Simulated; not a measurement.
[OH···H···SiH₂], singlet: transfer scan

Starting geometry:

```xyz
6

O    -1.9542    0.0172    0.0000
H    -2.2035    0.9438    0.0000
H    -0.9947    0.0172    0.0000
Si    1.1048    0.0172    0.0000
H     1.7170   -0.8571    1.0900
H     1.7170   -0.8571   -1.0900
```

From there atom H3 is moved from one fragment to the other while all else, the fragments' distance too, stays fixed; atoms are numbered as listed. Energies are in kJ/mol, counted from the starting geometry at the same level. Kohn–Sham curves are unrestricted where that lies lower.

Basis cc-pVDZ. Only valence electrons are correlated (noble-gas cores frozen). R marks a restricted (for open shells ROHF) determinant.

Unrestricted Kohn–Sham rows aren't spin-pure: their determinants' ⟨S²⟩ exceeds S(S+1) by up to 0.13, so they mix in states of higher spin.

Full CI isn't at hand for all of this; RCCSDT(Q) serves as the reference, and is uncertain by the last step of the cluster series or more.

| distance O1-H3 (Å) | RPA-PBE |
| --- | --- |
| 0.892 | 15.2 |
| 0.960 | 0.0 |
| 1.054 | 15.1 |
| 1.148 | 49.5 |
| 1.242 | 87.7 |
| 1.336 | 125.2 |

Estimate the RCCSDT(Q) curve in cc-pVDZ from this one, knowing how RPA-PBE differs from it in such a basis.

The computed RCCSDT(Q) values, in kJ/mol from the starting point, and the difference of RPA-PBE against them:
```json
{"distance O1-H3 (Å)": "0.892", "RCCSDT(Q)": "13.7", "RPA-PBE less RCCSDT(Q)": "1.5"}
{"distance O1-H3 (Å)": "0.960", "RCCSDT(Q)": "0.0", "RPA-PBE less RCCSDT(Q)": "0.0"}
{"distance O1-H3 (Å)": "1.054", "RCCSDT(Q)": "17.9", "RPA-PBE less RCCSDT(Q)": "-2.8"}
{"distance O1-H3 (Å)": "1.148", "RCCSDT(Q)": "56.3", "RPA-PBE less RCCSDT(Q)": "-6.8"}
{"distance O1-H3 (Å)": "1.242", "RCCSDT(Q)": "99.3", "RPA-PBE less RCCSDT(Q)": "-11.6"}
{"distance O1-H3 (Å)": "1.336", "RCCSDT(Q)": "136.4", "RPA-PBE less RCCSDT(Q)": "-11.2"}
```

The difference spans 13.1 kJ/mol and is largest, -11.6 kJ/mol, at 1.242 Å.

In so small a basis both RPA and the reference are far from their limits and near them at different rates, so the difference would change in a larger set.

Run times: 169 timed runs behind this (inputs of 6 atoms) took 0.48 s to 1.8 min of wall time each (median 3.6 s), on one thread of Arm Neoverse V2. Among them: PBE0/cc-pVDZ (18 runs), 0.69 to 6 s each; CCSD(T)/cc-pVDZ (18 runs), 0.54 to 15 s each; PBE/cc-pVDZ (9 runs), 1.4 to 9.5 s each; CCSDT(Q)/cc-pVDZ (18 runs), 16 s to 1.8 min each. Launch command: `dft run in.yaml --threads 1 --pin off --events-out ev --progress --plain --max-ram 2393MiB`. The times give a sense of scale, and aren't a controlled comparison. The hosts were shared with other jobs. The program was a development build.
